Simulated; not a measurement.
**Rock-salt YN**

Level of theory: PBE (plane waves, PAW).

Run with plane-wave cutoff 520 eV, 12×12×12 k mesh, Fermi–Dirac smearing 0.01 eV, scalar-relativistic PAW data made under PBE.

Cell (relaxed at this level):

```cif
data_N4Y4
_chemical_formula_sum 'Y4 N4'
_space_group_name_H-M_alt 'Fm-3m'
_space_group_IT_number 225
_space_group_name_Hall '-F 4 2 3'
_cell_length_a 4.90601
_cell_length_b 4.90601
_cell_length_c 4.90601
_cell_angle_alpha 90.000
_cell_angle_beta 90.000
_cell_angle_gamma 90.000
loop_
_atom_site_label
_atom_site_type_symbol
_atom_site_symmetry_multiplicity
_atom_site_Wyckoff_symbol
_atom_site_fract_x
_atom_site_fract_y
_atom_site_fract_z
_atom_site_occupancy
Y1 Y 4 a 0.00000 0.00000 0.00000 1
N1 N 4 b 0.50000 0.50000 0.50000 1
```
(The calculation used a cell of 2 atoms; values per cell refer to that cell.)

| Quantity | Result |
|---|---|
| bulk modulus B0 | 159 GPa |
| band gap | 0.21 eV |
| smallest direct gap on the k points sampled | 0.61 eV |
| direct gap at Γ | 3.13 eV |
| pressure derivative B′ of the bulk modulus | 4.2 |

Spin–orbit coupling is not included.

Static lattice: no zero-point or thermal effects.

The program is a quantum-chemistry and plane-wave code.
